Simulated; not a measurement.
# MgNH2F (SMILES [NH2][Mg][F]) at SVWN5/def2-TZVP

Aim: the vertical ionisation energy of MgNH2F at SVWN5/def2-TZVP, from 2 runs. 

The calculation is run with an electronic-structure code.

47 further runs of the same task are left out: 47 set aside as unsound or not needed. Runs told in other sessions of the task aren't counted.

## Step 1: The molecule

The species is MgNH2F (5 atoms), meant as a singlet with charge 0. As SMILES, `[NH2][Mg][F]`. Geometry: relaxed at PBE0-D4/def2-TZVP.

Bond lengths: N1–Mg2 1.876 Å, Mg2–F3 1.755 Å, N1–H4 1.009 Å, N1–H5 1.009 Å. Angles: N1–Mg2–F3 180.0°, Mg2–N1–H4 126.3°, Mg2–N1–H5 126.3°, H4–N1–H5 107.3°.

## Step 2: The energy at SVWN5/def2-TZVP

in.yaml

```yaml
crystal:
  periodic: [false, false, false]
  atoms:
    - {symbol: N, position_ang: [-0.550500, 0.605900, -0.218900]}
    - {symbol: Mg, position_ang: [0.668100, -0.744500, 0.240100]}
    - {symbol: F, position_ang: [1.808300, -2.007900, 0.669400]}
    - {symbol: H, position_ang: [-0.549300, 1.554100, 0.125000]}
    - {symbol: H, position_ang: [-1.326800, 0.518800, -0.857000]}
basis:
  gaussian: {orbitals: def2-TZVP}
accuracy: high
hamiltonian: {xc: {name: SVWN5}}
output: {orbitals: {seedname: orbitals}}
```

On the command line:

```console
$ dft run in.yaml --threads 1 --pin off --max-ram 2610MiB --events-out events.jsonl --progress --plain --runs-dir runs
```

What it wrote:

```text
Warning: RAYON_NUM_THREADS=1 ignored (pool sized by the plan → 1); use --threads N
Functional definition: SVWN5
  name "SVWN5"
  exchange = slater_x
  correlation = vwn5_c
1764 factors; integrals over basis functions are off by at most 1.5e-8 eV
mean field evaluation 1: about -9617.3630 eV, gradient 9.2e1 eV
mean field evaluation 2: about -9530.1294 eV, gradient 1.9e2 eV
mean field evaluation 4: about -9632.1003 eV, gradient 1.9e1 eV
mean field evaluation 8: about -9632.7062 eV, gradient 8.3e-1 eV
mean field evaluation 16: about -9632.7078 eV, gradient 2.6e-5 eV
mean field -9632.70783696 eV, -353.9954837245 hartree, gradient 6.6e-8 eV, S^2 0.000000; 0 other end points of the search recorded, 0 dependent functions left out
reference -9632.70784081 eV, -353.9954838657 hartree; 15, 15 occupied and 91, 91 virtual orbitals, 1764 factors
Total energy: -9632.70784081 eV, -353.9954838657 hartree
```

It took 2.6 s on 1 thread of Arm Neoverse V2, shared host; peak memory 0.22 GiB.

## Step 3: The doublet cation, same level

run.yaml

```yaml
crystal:
  periodic: [false, false, false]
  atoms:
    - {symbol: N, position_ang: [-0.550500, 0.605900, -0.218900]}
    - {symbol: Mg, position_ang: [0.668100, -0.744500, 0.240100]}
    - {symbol: F, position_ang: [1.808300, -2.007900, 0.669400]}
    - {symbol: H, position_ang: [-0.549300, 1.554100, 0.125000]}
    - {symbol: H, position_ang: [-1.326800, 0.518800, -0.857000]}
basis:
  gaussian:
    orbitals: def2-TZVP
total_charge: 1
magnetization:
  spin_polarized: true
  initial_magnetization: 1
hamiltonian:
  xc: {name: SVWN5}
accuracy: high
output: {orbitals: {seedname: orbitals}}
```

On the command line:

```console
$ dft run run.yaml --threads 1 --pin off --max-ram 2610MiB --events-out events.jsonl --progress --plain --runs-dir runs
```

What it wrote:

```text
Warning: RAYON_NUM_THREADS=1 ignored (pool sized by the plan → 1); use --threads N
[... 4 set-up lines as earlier in the session ...]
1764 factors; integrals over basis functions are off by at most 1.5e-8 eV
mean field evaluation 1: about -9602.1752 eV, gradient 8.2e1 eV
mean field evaluation 2: about -9334.2874 eV, gradient 1.7e2 eV
mean field evaluation 4: about -9620.0019 eV, gradient 2.7e1 eV
mean field evaluation 8: about -9613.9482 eV, gradient 3.5e1 eV
mean field evaluation 16: about -9623.1233 eV, gradient 3.9e-2 eV
mean field evaluation 32: about -9623.0342 eV, gradient 1.9e0 eV
mean field evaluation 64: about -9623.0640 eV, gradient 2.3e-2 eV
mean field -9623.12335064 eV, -353.6432603487 hartree, gradient 2.7e-8 eV, S^2 0.752535; 7 other end points of the search recorded, 0 dependent functions left out
reference -9623.12335470 eV, -353.6432604980 hartree; 15, 14 occupied and 91, 92 virtual orbitals, 1764 factors
Total energy: -9623.12335470 eV, -353.6432604980 hartree
```

It took 8.4 s on 1 thread of Arm Neoverse V2, shared host; peak memory 0.26 GiB.

## Step 4: Outcome

Level: SVWN5/def2-TZVP.

| quantity | value |
| --- | --- |
| singlet MgNH2F: total energy | -353.99548 Eh |
| singlet MgNH2F: HOMO energy | -5.43 eV |
| singlet MgNH2F: LUMO energy | -2.10 eV |
| singlet MgNH2F: HOMO–LUMO gap | 3.33 eV |
| doublet cation: total energy | -353.64326 Eh |
| doublet cation: HOMO energy (highest over α and β) | -13.58 eV |
| doublet cation: LUMO energy (lowest over α and β) | -13.51 eV |
| doublet cation: ⟨S²⟩ | 0.753 |
| vertical ionisation energy (to the doublet cation) | 9.584 eV |

In words: The vertical ionisation energy comes to 9.58 eV (925 kJ/mol). The negative HOMO energy of the first species, 5.43 eV, lies 4.15 eV below that difference.
